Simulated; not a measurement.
Pulling on the C1–N2 bond in CH5N (SMILES CN) (multiplicity 1 held, fragments rigid). Energies count from the point at 1.462 Å.
Geometry at that point (charge 0, multiplicity 1):
```xyz
7

C     -0.700     0.067     0.071
N      0.737    -0.049    -0.175
H     -1.233    -0.631    -0.575
H     -1.030     1.072    -0.198
H     -1.014    -0.125     1.107
H      1.066    -0.978     0.056
H      1.254     0.600     0.406
```

Restricted levels (R-, RO-) in cc, def2 and unpolarised 6-31G sets keep to the state of the molecule at rest. Unrestricted levels (U-) break spin symmetry where that is lower. Curves can end on different states.

Correlated levels freeze the cores.

Run with an electronic-structure code (Gaussian orbitals).

Question: One of these levels gives 4.248 eV for the energy at R = 4.680 Å. Which one is it?
A) R-CCSD/cc-pVDZ
B) R-CCSD(T)/cc-pVDZ
C) U-SCS-MP2/cc-pVDZ

Answer: C, U-SCS-MP2/cc-pVDZ. The others give 5.098 (R-CCSD/cc-pVDZ), 3.441 (R-CCSD(T)/cc-pVDZ). With the bond stretched this far, coupled cluster on a closed-shell reference breaks down: R-CCSD ends too high and R-CCSD(T) turns over and falls too low, so both values are failures of the method and not the bond's true energy.

Doubts at one or more of the structures used: a spin-contaminated determinant (U-SCS-MP2/cc-pVDZ); other coupled-cluster roots lie near (R-CCSD/cc-pVDZ, R-CCSD(T)/cc-pVDZ); a restricted determinant that unrestricted orbitals would lower (R-CCSD/cc-pVDZ, R-CCSD(T)/cc-pVDZ).

The program is an electronic-structure code.
